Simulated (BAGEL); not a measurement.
# PBE0/aug-cc-pVDZ (density fitting with qzvpp-jkfit) run of CH5BS (BH2(SMe))

Aim: the energy change on altering one bond length of CH5BS (BH2(SMe)) at PBE0/aug-cc-pVDZ (density fitting with qzvpp-jkfit), from 2 runs. 

The results are computed with BAGEL 1.2.2.

2 further runs of the same task are left out: 1 that didn't finish, 1 set aside as unsound or not needed. Runs told in other sessions of the task aren't counted.

## (1) The system as given

The species is CH5BS (8 atoms), meant as a singlet with charge 0. SMILES: `[H]B([H])SC`. The coordinates come from a GFN2-xTB relaxation.

Bond lengths: B1–S4 1.743 Å, S4–C5 1.831 Å, B1–H2 1.168 Å, B1–H3 1.166 Å, C5–H6 1.084 Å, C5–H7 1.084 Å, C5–H8 1.086 Å. Angles: B1–S4–C5 104.6°, H2–B1–S4 120.5°, H3–B1–S4 116.7°, S4–C5–H6 110.1°, S4–C5–H7 107.5°, S4–C5–H8 108.6°, H2–B1–H3 122.8°, H6–C5–H7 110.4°, H6–C5–H8 110.4°, H7–C5–H8 109.8°.

## (2) The energy at PBE0/aug-cc-pVDZ (density fitting with qzvpp-jkfit)

File calc.json:

```json
{ "bagel": [

{
  "title": "molecule",
  "basis": "aug-cc-pvdz.json",
  "df_basis": "qzvpp-jkfit",
  "angstrom": true,
  "geometry": [
    { "atom": "B", "xyz": [    0.504820,    1.076520,   -1.039970 ] },
    { "atom": "H", "xyz": [    1.392850,    1.121670,   -0.282150 ] },
    { "atom": "H", "xyz": [    0.461190,    1.736030,   -2.001130 ] },
    { "atom": "S", "xyz": [   -0.823740,   -0.020990,   -0.781410 ] },
    { "atom": "C", "xyz": [   -0.431520,   -0.855950,    0.800170 ] },
    { "atom": "H", "xyz": [    0.641880,   -0.891960,    0.946010 ] },
    { "atom": "H", "xyz": [   -0.840650,   -1.858890,    0.749880 ] },
    { "atom": "H", "xyz": [   -0.904820,   -0.306430,    1.608590 ] }
  ]
},
{ "title": "ks", "xc_func": "pbe0" },
{ "title": "print", "file": "orbitals.molden", "orbitals": true }

]}
```

The basis set aug-cc-pVDZ is read from a file made from the Basis Set Exchange's data (not shown).

Launch:

```console
$ BAGEL_NUM_THREADS=1 BAGEL calc.json > calc.out
```

Output:

```text
* using 1 threads per process

  ===============================================================
  ===============================================================

  *** Geometry ***

  { "atom" : "B", "xyz" : [      0.953972,      2.034328,     -1.965258 ] },
  { "atom" : "H", "xyz" : [      2.632105,      2.119649,     -0.533186 ] },
  { "atom" : "H", "xyz" : [      0.871523,      3.280621,     -3.781588 ] },
  { "atom" : "S", "xyz" : [     -1.556643,     -0.039665,     -1.476651 ] },
  { "atom" : "C", "xyz" : [     -0.815455,     -1.617511,      1.512102 ] },
  { "atom" : "H", "xyz" : [      1.212977,     -1.685560,      1.787700 ] },
  { "atom" : "H", "xyz" : [     -1.588598,     -3.512793,      1.417068 ] },
  { "atom" : "H", "xyz" : [     -1.709862,     -0.579069,      3.039795 ] },

  Number of auxiliary basis functions:      368

  Since a DF basis is specified, we compute 2- and 3-index integrals:
    o Being stored without compression. Storage requirement is 0.041 GB

  Number of basis functions:      118
  Number of electrons      :       32

    * METHOD: MOLECULE                             0.15

  *** Kohn-Sham DFT ***

    * Removing 13719 points whose weight is below 1.00e-10
    * Grid points: 105529

  === Nuclear Repulsion ===
    94.6300015073

       - DIIS with orbital gradients will be used.

  === KS iteration (pbe0 / aug-cc-pvdz.json) ===
      0       -429.61168150          0.09148468           0.42
      1       -448.47846189          0.10858941           0.42
      2       -432.69636146          0.11790063           0.38
      3       -461.04873451          0.05802212           0.34
      4       -463.73605680          0.01969299           0.39
      5       -463.83022604          0.01386901           0.41
      6       -463.92761023          0.00490398           0.41
      7       -463.93828792          0.00247960           0.38
      8       -463.94155584          0.00028196           0.36
      9       -463.94160034          0.00006621           0.34
     10       -463.94160233          0.00000800           0.39
     11       -463.94160238          0.00000436           0.42
     12       -463.94160239          0.00000133           0.41
     13       -463.94160239          0.00000056           0.38
     14       -463.94160240          0.00000026           0.35
     15       -463.94160240          0.00000009           0.34
     16       -463.94160240          0.00000002           0.39
     17       -463.94160240          0.00000000           0.41
    * SCF iteration converged.

    * Permanent dipole moment:
           (   -0.064891,     0.350007,    -0.578774) a.u.

    * METHOD: KS                                   7.53

    * METHOD: PRINT                                0.02

  ===============================================================
```

Wall time 8.1 s (1 thread of Arm Neoverse V2, shared host); peak memory 0.56 GiB.

## (3) The distorted shape at the same level

File job.json:

```json
{ "bagel" : [

{
  "title" : "molecule",
  "basis" : "aug-cc-pvdz.json",
  "df_basis" : "qzvpp-jkfit",
  "angstrom" : true,
  "geometry" : [
    { "atom" : "B", "xyz" : [       0.387162,       1.326990,      -1.514410 ] },
    { "atom" : "H", "xyz" : [       1.275192,       1.372140,      -0.756590 ] },
    { "atom" : "H", "xyz" : [       0.343532,       1.986500,      -2.475570 ] },
    { "atom" : "S", "xyz" : [      -0.941398,       0.229480,      -1.255850 ] },
    { "atom" : "C", "xyz" : [      -0.431520,      -0.855950,       0.800170 ] },
    { "atom" : "H", "xyz" : [       0.641880,      -0.891960,       0.946010 ] },
    { "atom" : "H", "xyz" : [      -0.840650,      -1.858890,       0.749880 ] },
    { "atom" : "H", "xyz" : [      -0.904820,      -0.306430,       1.608590 ] }
  ]
},

{
  "title" : "ks",
  "xc_func" : "pbe0"
},

{
  "title" : "print",
  "file" : "orbitals.molden",
  "orbitals" : true
}

]}
```

The basis set aug-cc-pVDZ is read from a file made from the Basis Set Exchange's data (not shown).

Launch:

```console
$ BAGEL_NUM_THREADS=1 BAGEL job.json > job.out
```

Output:

```text
* using 1 threads per process

  ===============================================================
  ===============================================================

  *** Geometry ***

  { "atom" : "B", "xyz" : [      0.731630,      2.507648,     -2.861820 ] },
  { "atom" : "H", "xyz" : [      2.409764,      2.592969,     -1.429748 ] },
  { "atom" : "H", "xyz" : [      0.649181,      3.753941,     -4.678149 ] },
  { "atom" : "S", "xyz" : [     -1.778984,      0.433654,     -2.373213 ] },
  { "atom" : "C", "xyz" : [     -0.815455,     -1.617511,      1.512102 ] },
  { "atom" : "H", "xyz" : [      1.212977,     -1.685560,      1.787700 ] },
  { "atom" : "H", "xyz" : [     -1.588598,     -3.512793,      1.417068 ] },
  { "atom" : "H", "xyz" : [     -1.709862,     -0.579069,      3.039795 ] },

  Number of auxiliary basis functions:      368

  Since a DF basis is specified, we compute 2- and 3-index integrals:
    o Being stored without compression. Storage requirement is 0.041 GB

  Number of basis functions:      118
  Number of electrons      :       32

    * METHOD: MOLECULE                             0.15

  *** Kohn-Sham DFT ***

    * Removing 12875 points whose weight is below 1.00e-10
    * Grid points: 106373

  === Nuclear Repulsion ===
    85.0119210432

       - DIIS with orbital gradients will be used.

  === KS iteration (pbe0 / aug-cc-pvdz.json) ===
      0       -419.80504333          0.07668287           0.42
      1       -338.92764984          0.15691275           0.39
      2       -419.79516640          0.06800890           0.35
      3       -445.11123887          0.08279610           0.35
      4       -453.94183080          0.08848760           0.35
      5       -449.92732377          0.08302906           0.35
      6       -449.52698847          0.08426698           0.41
      7       -456.55044096          0.08249830           0.41
      8       -432.04295152          0.12036718           0.41
      9       -463.41378221          0.02706387           0.36
     10       -463.75943798          0.01212349           0.35
     11       -463.88240902          0.00367516           0.34
     12       -463.88626568          0.00210694           0.35
     13       -463.88893036          0.00052903           0.38
     14       -463.88906825          0.00012585           0.41
     15       -463.88907601          0.00003915           0.41
     16       -463.88907675          0.00000867           0.39
     17       -463.88907679          0.00000202           0.35
     18       -463.88907680          0.00000134           0.35
     19       -463.88907680          0.00000025           0.35
     20       -463.88907680          0.00000005           0.35
     21       -463.88907680          0.00000001           0.39
    * SCF iteration converged.

    * Permanent dipole moment:
           (   -0.133509,     0.384964,    -0.691399) a.u.

    * METHOD: KS                                   8.82

    * METHOD: PRINT                                0.02

  ===============================================================
```

It took 9.3 s on 1 thread of Arm Neoverse V2, shared host; peak memory 0.56 GiB.

## (4) Results

At PBE0/aug-cc-pVDZ (density fitting with qzvpp-jkfit):

| quantity | value |
| --- | --- |
| first shape: total energy | -463.94160 Eh |
| first shape: dipole moment | 1.73 D |
| first shape: HOMO energy | -7.87 eV |
| first shape: LUMO energy | -1.09 eV |
| first shape: HOMO–LUMO gap | 6.77 eV |
| distorted shape: total energy | -463.88908 Eh |
| distorted shape: dipole moment | 2.04 D |
| distorted shape: HOMO energy | -8.03 eV |
| distorted shape: LUMO energy | -2.22 eV |
| distorted shape: HOMO–LUMO gap | 5.81 eV |
| energy change with the S4–C5 bond stretched from 1.831 to 2.380 Å | 1.429 eV |

What this shows: With the S4–C5 bond stretched from 1.831 to 2.380 Å the energy rises by 1.43 eV (138 kJ/mol). The first shape isn't relaxed at this level, so the change isn't measured from a minimum.
